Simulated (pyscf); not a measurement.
Optimised with ωB97X-D3(BJ)/def2-SVP in PySCF.

Task: Estimate the classical barrier height and the reaction energy of O=RuH(=O)–OH (SMILES [O]=[RuH](=[O])[OH]) [singlet] -> O=Ru(=O)=O (SMILES [O]=[Ru](=[O])=[O]) [singlet] + H₂ (SMILES [H][H]) at ωB97M-D3(BJ)/def2-TZVP. The step runs on the singlet surface, breaks H–Ru, H–O and forms H–H; take the reactant's lowest minimum found as zero.

Result: ΔE‡ = 84.5 kcal/mol, ΔE = +43.2 kcal/mol. Zero-point energy shifts the barrier by -4.9 kcal/mol. It is an elimination, with an imaginary mode of 2047i cm⁻¹. One saddle was located; it need not be the lowest between these sides. One closed-shell reference is unstable to symmetry breaking; treat the single-reference values with care. Elements past Kr carry the def2 core potentials, without spin-orbit coupling.
